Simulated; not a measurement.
```yaml
crystal:
  periodic: [false, false, false]
  atoms:
    - {symbol: C, position_ang: [-1.297291, -0.462649, 0.863887]}
    - {symbol: C, position_ang: [-0.236344, 0.579184, 0.741056]}
    - {symbol: C, position_ang: [0.703575, 0.557981, -0.184300]}
    - {symbol: C, position_ang: [1.248514, -0.153455, -1.325087]}
    - {symbol: S, position_ang: [2.089238, 1.390145, -0.802107]}
    - {symbol: H, position_ang: [-1.189521, -1.233112, 0.098760]}
    - {symbol: H, position_ang: [-1.260668, -0.948508, 1.844119]}
    - {symbol: H, position_ang: [-2.294760, -0.022485, 0.765809]}
    - {symbol: H, position_ang: [-0.243145, 1.397728, 1.454465]}
    - {symbol: H, position_ang: [0.731871, -0.096190, -2.278738]}
    - {symbol: H, position_ang: [1.813831, -1.065537, -1.157264]}
basis:
  gaussian: {orbitals: 6-31G}
total_charge: 1
magnetization: {spin_polarized: true, initial_magnetization: 1}
hamiltonian: {xc: {name: HSE06}, pseudopotentials: {relativity: scalar}}
output: {forces: true}
```

```sh
$ dft run in.yaml --threads 4 --pin off --events-out ev --progress --plain --max-ram 10444MiB
```

It prints (some lines left out):

```
Functional definition: HSE06
840 factors; integrals over basis functions are off by at most 2.0e-4 eV
113 factors; integrals over basis functions are off by at most 2.6e-7 eV
mean field evaluation 1: about -15072.5294 eV, gradient 5.2e1 eV
mean field evaluation 2: about -15048.6676 eV, gradient 7.6e1 eV
mean field evaluation 4: about -15086.7789 eV, gradient 8.0e0 eV
mean field evaluation 8: about -15087.4229 eV, gradient 2.0e-1 eV
mean field evaluation 16: about -15087.4234 eV, gradient 5.9e-4 eV
mean field -15087.42340979 eV, -554.4525836868 hartree, gradient 2.8e-5 eV, S^2 0.759907; 0 other end points of the search recorded, 0 dependent functions left out
reference -15087.42343825 eV, -554.4525847326 hartree; 23, 22 occupied and 38, 39 virtual orbitals, 840 factors
Total energy: -15087.42343825 eV, -554.4525847326 hartree
Relativity: scalar
Atom 0 at    -1.297291    -0.462649     0.863887 Å, force     0.540926     0.021412    -0.495537 eV/Å
Atom 1 at    -0.236344     0.579184     0.741056 Å, force    -1.940952     0.016330     1.881623 eV/Å
Atom 2 at     0.703575     0.557981    -0.184300 Å, force     0.955227    -0.605820    -1.445045 eV/Å
Atom 3 at     1.248514    -0.153455    -1.325087 Å, force    -0.926022    -1.843170    -0.699028 eV/Å
Atom 4 at     2.089238     1.390145    -0.802107 Å, force     1.440571     2.121346     0.443876 eV/Å
Atom 5 at    -1.189521    -1.233112     0.098760 Å, force    -0.044460    -0.056395    -0.007123 eV/Å
Atom 6 at    -1.260668    -0.948508     1.844119 Å, force    -0.006938     0.088663     0.211240 eV/Å
Atom 7 at    -2.294760    -0.022485     0.765809 Å, force    -0.100574     0.172344     0.114146 eV/Å
Atom 8 at    -0.243145     1.397728     1.454465 Å, force    -0.057594     0.089984     0.134618 eV/Å
Atom 9 at     0.731871    -0.096190    -2.278738 Å, force     0.057254     0.008661    -0.081898 eV/Å
Atom 10 at     1.813831    -1.065537    -1.157264 Å, force     0.082562    -0.013355    -0.056873 eV/Å
Dipole moment:    -0.166429    -0.139416     0.039626 e Å
```

Hardware: 4 threads of an Arm Neoverse V1 on a shared host. Wall time 1.8 s, peak host memory 0.19 GiB.
